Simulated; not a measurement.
Conformers and stereoisomers of C3H3F3 (`FC=CC(F)F`), each relaxed with PBE0-D4/def2-TZVP. CBS adds the triple-zeta coupled-cluster correction to the MP2 limit.

Not all of them had a frequency check.

Conformer A:

```xyz
9

F    -0.500    2.172    1.260
C    -0.286    0.894    0.961
C     0.024    0.511   -0.262
C     0.270   -0.913   -0.607
F    -0.580   -1.306   -1.595
F     0.057   -1.727    0.458
H    -0.392    0.236    1.816
H     0.117    1.233   -1.064
H     1.288   -1.099   -0.967
```

Conformer B:

```xyz
9

F    -0.523    1.471   -1.354
C     0.573    0.811   -0.981
C     0.562   -0.113   -0.039
C    -0.654   -0.521    0.708
F    -0.467   -0.322    2.041
F    -0.875   -1.853    0.541
H     1.450    1.121   -1.537
H     1.490   -0.610    0.214
H    -1.555    0.016    0.406
```

Problem. Which is lowest in electronic energy at CCSD(T)/CBS (frozen core, def2 sets), and by how much? (An estimate is asked.)

Solution. The calculation gave: B; A lies 1.6 kJ/mol higher. Gaps under about 2 kJ/mol don't settle the order.

Problem. Give the energies relative to B (kJ/mol) with PBE-D4/def2-TZVPP, PBE0-D4/def2-TZVPP, B2PLYP/def2-TZVPP, PBE/def2-TZVPP, PBE0/def2-TZVPP, HF/def2-TZVPP, HF/CBS(def2). (An estimate is asked.)

Solution. The calculation gave: 
| level | A |
| --- | --- |
| PBE-D4/def2-TZVPP | 2.1 |
| PBE0-D4/def2-TZVPP | 1.2 |
| B2PLYP/def2-TZVPP | 1.6 |
| PBE/def2-TZVPP | 2.0 |
| PBE0/def2-TZVPP | 1.1 |
| HF/def2-TZVPP | 0.9 |
| HF/CBS(def2) | 0.9 |

Wall-clock times of runs on species here (9 atoms): PBE-D4/def2-TZVPP single point (2 runs), 1.6 to 1.7 s each; PBE0-D4/def2-TZVPP single point (2 runs), 1.6 to 1.7 s each; PBE0-D4/def2-TZVP relaxation (2 runs), 16 to 17 s each; PBE0-D4/def2-TZVP vibrational analysis, 81 s; CCSD(T)/def2-TZVPP single point (2 runs), 1.8 to 2 min each. They ran on 4 threads of AMD EPYC 7B13 or Arm Neoverse V2. The hosts were shared, so the times are rough. The program was a development build.
